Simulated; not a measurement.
in.yaml

```yaml
crystal:
  periodic: [false, false, false]
  atoms:
    - {symbol: B, position_ang: [0.000000, 0.000000, -0.848360]}
    - {symbol: C, position_ang: [0.000000, 0.000000, -2.297279]}
    - {symbol: H, position_ang: [0.000000, 0.000000, 3.145640]}
basis:
  gaussian: {orbitals: 6-31G}
magnetization: {spin_polarized: true, initial_magnetization: 2}
correlation: {method: ccsdt_q_b, electrons: all}
symmetry: c1
```

```sh
$ dft run in.yaml --threads 1 --pin off --events-out ev --progress --plain --max-ram 2393MiB
```

Task: One thing in this input was set wrong on purpose, beside settings that are merely unusual. What is the gravest fault, and what does the program do?

Result: Unknown input key. How the run ends: refused.
```
Error: YAML parse error: error: line 11 column 1: unknown field `symmetry`, expected one of crystal, accuracy, basis, kpoints, hamiltonian, magnetization, projection, total_charge, correlation, batch, efield, external_charges, scf, relax, neb, saddle, md, ramp, phonons, dielectric, real_time, elastic, magnetic_configurations, gw, evaluate, workflow, output, checkpoint, execution
  --> <input>:11:1
   |
 9 | magnetization: {spin_polarized: true, initial_magnetization: 2}
10 | correlation: {method: ccsdt_q_b, electrons: all}
11 | symmetry: c1
   | ^ unknown field `symmetry`, expected one of crystal, accuracy, basis, kpoints, hamiltonian, magnetization, projection, total_charge, correlation, batch, efield, external_charges, scf, relax, neb, saddle, md, ramp, phonons, dielectric, real_time, elastic, magnetic_configurations, gw, evaluate, workflow, output, checkpoint, execution
```

Time and hardware: the run behind this (3 atoms in its input) lasted 0.03 s of wall time on one thread of Arm Neoverse V2. The host was shared, and the program was a development build.
